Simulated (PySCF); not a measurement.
Gas-phase reaction: 3 C2H4 = 2 CH3 + C4H6 (cyclic)

Method: PySCF energies plus ideal-gas RRHO corrections (1 bar). 'Table' is the NASA 1993 thermochemical table (part measured, part estimated). † marks an energy on the PBE0/def2-TZVP geometry and frequencies; other levels use their own. MP2 freezes the core. 6-31G* has spherical d functions here. Open shells (unrestricted): CH3 (multiplicity 2); the rest are closed-shell singlets. MP2 isn't extrapolated to the basis-set limit. The table's entry may be an old estimate for C4H6 (cyclic) (not checked at source).

| level | ΔH°(298 K), kJ |
|---|---|
| table | 293.0 |
| HF/6-31G* | 182.6 |
| MP2/def2-SVP† | 267.2 |
| MP2/def2-TZVPP† | 281.1 |
| PBE0/def2-QZVP† | 256.0 |
| PBE0/def2-SVP† | ? |
| PBE0/def2-TZVP | ? |
| LDA/def2-TZVP† | ? |
| ωB97M-V/def2-TZVP† | ? |

### Question
Complete the blanks.

### Answer

- PBE0/def2-SVP†, ΔH°(298 K), kJ: 244.5
- PBE0/def2-TZVP, ΔH°(298 K), kJ: 255.4
- LDA/def2-TZVP†, ΔH°(298 K), kJ: 292.2
- ωB97M-V/def2-TZVP†, ΔH°(298 K), kJ: 290.0
